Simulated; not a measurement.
Trial structure: [hydrogen peroxide]+ (intended: bonds O1–O2, O1–H3, O2–H4), all coordinates scaled by 1.25.

```xyz
4

O     -0.7942     0.0068     0.3975
O      0.7940     0.0159    -0.3978
H     -1.5486    -0.0325    -0.5450
H      1.5489     0.0099     0.5452
```
Charge +1, spin multiplicity 2.

### Question
Where does a relaxation with frozen-core CCSD(T)/def2-TZVP, unrestricted take it?

### Answer
After 8 energy evaluations the energy has fallen by 74.7 kcal/mol and the intended bonds are there. Against the start: Newly counted as bonds: O1–O2 (1.78 → 1.32 Å), O1–H3 (1.21 → 1.00 Å), O2–H4 (1.21 → 1.00 Å). The end point (C2h): minimum.

Final geometry:
```xyz
4

O     -0.5839    -0.0031     0.3049
O      0.5839     0.0033    -0.3050
H     -1.2419    -0.0171    -0.4456
H      1.2420     0.0171     0.4456
```

At the end point <S²> of the reference = 0.77. Bonds are judged by distance (1.2 times the sum of covalent radii, 1.32 for bridging hydrogen, 1.5 where pieces are held stiffly; atoms across a flat four-ring of two O, N, S or halogen bridges, and doubly bridged s-block atoms, are not joined).
